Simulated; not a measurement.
# What a trial cell of Ti₃Pd relaxes into

All numbers below come from DFT PBE, scalar-relativistic, plane waves, PAW. Cutoff 420 eV, Γ-centred k mesh, Gaussian smearing, no spin polarisation in the final step.

Ti₃Pd was placed on the sites of a reported Ni3Sb cell (Pmmn, No. 59), with Pd in place of Sb, Ti in place of Ni, at a guessed volume.

```xyz
8
Lattice="4.5852 0.0000 0.0000 0.0000 5.7036 0.0000 0.0000 0.0000 4.8251" Properties=species:S:1:pos:R:3 pbc="T T T"
Ti    0.0000    1.4259    0.8058
Ti    0.0000    4.2777    0.8058
Ti    2.2926    4.2777    4.0193
Ti    2.2926    1.4259    4.0193
Ti    2.2926    0.0000    1.5923
Ti    0.0000    2.8518    3.2328
Pd    0.0000    0.0000    3.2328
Pd    2.2926    2.8518    1.5923
```

Cell and atoms relax at zero pressure; the relaxation can't lower the symmetry of the start. After a coarse first stage the cell is made exact in the group found at 0.06 Å.

The zero of energy is the elements' standard structures at the same level; no fitted shifts are applied.

(1) What does it relax into?

(2) What are its volume, energy, density and gap?

## Answers

(1) It keeps Pmmn (No. 59). Conventional cell: a = 4.699 Å, b = 5.413 Å, c = 5.166 Å. Ti on Wyckoff site e (4 atoms of the primitive cell) has 8 Ti at 2.70–3.00 Å and 4 Pd at 2.81–3.02 Å; Ti on Wyckoff site b (2 atoms of the primitive cell) has 4 Pd at 2.71–2.74 Å and 8 Ti at 2.86–3.00 Å; Pd is coordinated by 12 Ti at 2.71–3.02 Å.

```cif
data_structure
_symmetry_space_group_name_H-M 'Pmmn:1'
_symmetry_Int_Tables_number 59
_cell_length_a 4.6994
_cell_length_b 5.4132
_cell_length_c 5.1655
_cell_angle_alpha 90.000
_cell_angle_beta 90.000
_cell_angle_gamma 90.000
_cell_volume 131.40
loop_
_atom_site_label
_atom_site_type_symbol
_atom_site_symmetry_multiplicity
_atom_site_Wyckoff_symbol
_atom_site_fract_x
_atom_site_fract_y
_atom_site_fract_z
_atom_site_occupancy
Ti1 Ti 4 e 0.00000 0.25081 0.13061 1
Ti2 Ti 2 b 0.50000 0.00000 0.38009 1
Pd1 Pd 2 a 0.00000 0.00000 0.65336 1
```

(2) The volume per atom is 16.43 Å³, the density is 6.32 g/cm³ and the energy over the elements is -0.22 eV/atom. The gap on the 8×8×8 mesh is 0 eV (a metal).

The final run used a 8×8×8 mesh on its 8-atom cell and 0.10 eV smearing. For metals, differences of a few meV/atom aren't resolved. Symmetry constrained the relaxation, so the result can be a saddle point.

Cost: 3 runs of about 8.4 core-minutes in all, on Arm Neoverse V2 (shared hosts).